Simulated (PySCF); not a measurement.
Compound: C3H7NO2.
SMILES with atom numbers: `[CH3:1][CH:2]([CH3:3])[N+:4](=[O:5])[O-:6]` (hydrogens: H7, H8, H9 on C1; H10 on C2; H11, H12, H13 on C3)

The same species was optimised twice, with GFN2-xTB and with PBE0-D3(BJ)/def2-SVP (PySCF), and the same property calculations (PySCF, gas phase) were run on both structures.

| coordinate | GFN2-xTB | PBE0-D3(BJ)/def2-SVP | change |
| --- | --- | --- | --- |
| C2–N4 (Å) | 1.486 | 1.511 | +0.025 |
| C1–C2 (Å) | 1.523 | 1.516 | -0.007 |
| C2–C3 (Å) | 1.523 | 1.517 | -0.006 |
| N4–O6 (Å) | 1.206 | 1.209 | +0.003 |
| N4=O5 (Å) | 1.207 | 1.208 | +0.001 |
| C1–C2–C3 (°) | 111.9 | 113.6 | +1.7 |
| C2–N4–O6 (°) | 117.3 | 116.8 | -0.5 |
| C1–C2–N4 (°) | 108.0 | 108.4 | +0.4 |
| O5–N4–O6 (°) | 125.4 | 125.8 | +0.4 |
| C3–C2–N4 (°) | 108.0 | 108.3 | +0.3 |
| C2–N4–O5 (°) | 117.3 | 117.4 | +0.1 |
| C1–C2–N4–O5 (°) | -119 | -119 | 0 |

Rotational constants: A = 5245, B = 2972, C = 2776 MHz (GFN2-xTB) against A = 5192, B = 2934, C = 2735 MHz (PBE0-D3(BJ)/def2-SVP). Point groups within 0.08 Å: Cs and Cs.

On the GFN2-xTB structure: HOMO (eV) -8.50 [PBE0/pcSseg-1]; LUMO (eV) -1.60 [PBE0/pcSseg-1]; dipole (D) 3.78 [PBE0/pcSseg-1]; GIAO shielding of C1/C3 (mean) (ppm) 162.7 [PBE0/pcSseg-1]; GIAO shielding of C2 (ppm) 109.0 [PBE0/pcSseg-1]; GIAO shielding of N4 (ppm) -158.5 [PBE0/pcSseg-1]; GIAO shielding of O5/O6 (mean) (ppm) -320.5 [PBE0/pcSseg-1].

Problem. What do these properties become on the PBE0-D3(BJ)/def2-SVP structure?

Solution. 
```csv
property,level,on GFN2-xTB,on PBE0-D3(BJ)/def2-SVP,change
HOMO (eV),PBE0/pcSseg-1,-8.50,-8.52,-0.02
LUMO (eV),PBE0/pcSseg-1,-1.60,-1.59,+0.01
dipole (D),PBE0/pcSseg-1,3.78,3.80,+0.02
"energy, GFN2-xTB geometry as zero (kcal/mol)",PBE0/pcSseg-1,0.0,-0.6,-0.6
GIAO shielding of C1/C3 (mean) (ppm),PBE0/pcSseg-1,162.7,161.9,-0.8
GIAO shielding of C2 (ppm),PBE0/pcSseg-1,109.0,104.2,-4.8
GIAO shielding of N4 (ppm),PBE0/pcSseg-1,-158.5,-163.0,-4.5
GIAO shielding of O5/O6 (mean) (ppm),PBE0/pcSseg-1,-320.5,-325.3,-4.8
```

The heavy atoms differ by 0.018 Å rms after alignment. Among bonds between heavy atoms C2–N4 changes most (+0.025 Å). Changes are differences of the printed values. Neither structure is proved a minimum here.

Conformer computed: `[CH3:1][CH:2]([CH3:3])[N+:4](=[O:5])[O-:6]`: C1–C2–N4–O5 -119°.

Wall time of the runs with 13 atoms in the input: PBE0/pcSseg-1 NMR shielding (2 runs), 14 to 24 s each; PBE0-D3(BJ)/def2-SVP geometry optimisation, 43 s. They ran on one thread (processor not recorded). This isn't a like-for-like benchmark.
